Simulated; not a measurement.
Relaxations of different proposals for one formula. CH3O, drawn as C[O]. Multiplicity 2 throughout.

Atoms are numbered as in this geometry, which each start damages in one way:

```xyz
5

C     -0.0176    -0.0334     0.0073
O      1.2797    -0.2103    -0.0807
H     -0.4023    -0.1041     1.0465
H     -0.2542     1.0163    -0.2879
H     -0.6055    -0.6685    -0.6853
```
Charge 0, spin multiplicity 2.

Method: frozen-core CCSD(T)/def2-TZVP, unrestricted.

```csv
,start,first stationary point,final structure,point group,ΔE (kcal/mol)
A,all coordinates scaled by 1.25,minimum,same bonds,Cs,0.0
B,bond C1-O2 stretched by 0.5 A,minimum,same bonds,Cs,0.0
C,bond C1-H3 stretched by 0.5 A,minimum,same bonds,Cs,0.0
D,positions of C1 and O2 exchanged,very flat minimum,complex of H2O + C + H (closest contact C···O 1.9 Å),C1,156.0
E,all coordinates scaled by 0.88,minimum,same bonds,Cs,0.0
```

ΔE is the electronic energy of the final structure above the lowest one found. Bonds are judged by distance (1.2 times the sum of covalent radii, 1.32 for bridging hydrogen, 1.5 where pieces are held stiffly; atoms across a flat four-ring of two O, N, S or halogen bridges, and doubly bridged s-block atoms, are not joined). These are local relaxations, not a global search.
D: <S²> of the reference determinant is 1.78 against 0.75 for a pure state, so the energy is that of a mixture of spin states.
D: Which piece holds the spin is not read from the run.
D: Distances between the pieces and their soft modes are only loosely converged.
